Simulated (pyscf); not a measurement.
## Four-centre exchange: H₂P–PH₂ + H₂O → HO–PH–PH₂ + H₂

Gas phase, singlet surface, charge 0. Bonds broken: P1–H3, O7–H8. Bonds formed: P1–O7, H3–H8. Structures and frequencies: ωB97X-D3(BJ)/def2-SVP in PySCF.

Transition state (Å):

```xyz
9

P     -1.3407    -0.3330    -0.4301
P     -0.5982     0.7011     1.3560
H      0.4223    -0.9117    -0.5711
H     -2.2476     0.7777    -0.7166
H     -1.8870     0.7913     1.9639
H     -0.2032    -0.4929     2.0233
O     -0.3531     0.5477    -1.8648
H      0.3984    -0.1598    -1.4979
H     -0.6935     0.2757    -2.7355
```

One imaginary mode, 1246i cm⁻¹; descent along it reached the two sides named.

```csv
bond,change,reactant side (Å),saddle,product side
P1–H3,breaks,1.423,1.861,3.9
O7–H8,breaks,0.965,1.095,2.494
P1–O7,forms,3.0,1.952,1.679
H3–H8,forms,3.0,1.194,0.761
```

Electronic energies relative to the separated reactants (kJ/mol):

| level | barrier | reaction energy | reverse barrier |
|---|---|---|---|
| ωB97X-D3(BJ)/def2-TZVP | 272.1 | +18.4 | 253.7 |
| PBE/def2-TZVP | 231.3 | +20.6 | 210.7 |
| r²SCAN/def2-TZVP | 247.4 | +16.4 | 231.0 |
| B3LYP-D3(BJ)/def2-TZVP | 259.1 | +18.4 | 240.8 |
| PBE0-D3(BJ)/def2-TZVP | 253.6 | +25.1 | 228.5 |
| M06-2X/def2-TZVP | 271.7 | +15.6 | 256.1 |
| ωB97M-D3(BJ)/def2-TZVP | 265.8 | +21.4 | 244.4 |
| HF/def2-TZVP | 363.2 | +33.3 | 329.8 |

With ωB97M-D3(BJ)/def2-TZVP energies and thermal terms (ideal gas, 1 atm, RRHO with modes under 100 cm⁻¹ raised to 100, one conformer, R ln 2 for chiral ones without a mode under 150 cm⁻¹), in kJ/mol:

```tsv
T (K)	ΔH‡	ΔG‡	ΔH	ΔG
298	255.0	300.9	+9.9	+17.0
600	255.2	347.6	+14.1	+22.7
900	258.3	393.2	+17.9	+26.1
1200	262.3	437.6	+21.0	+28.3
```

The same reactants have a lower exit, to HO–PH₂ + PH₃ (barrier +234.9 kJ/mol at ωB97M-D3(BJ)/def2-TZVP, against +265.8 kJ/mol here). This is the saddle that the search found; another between the same sides may lie lower.
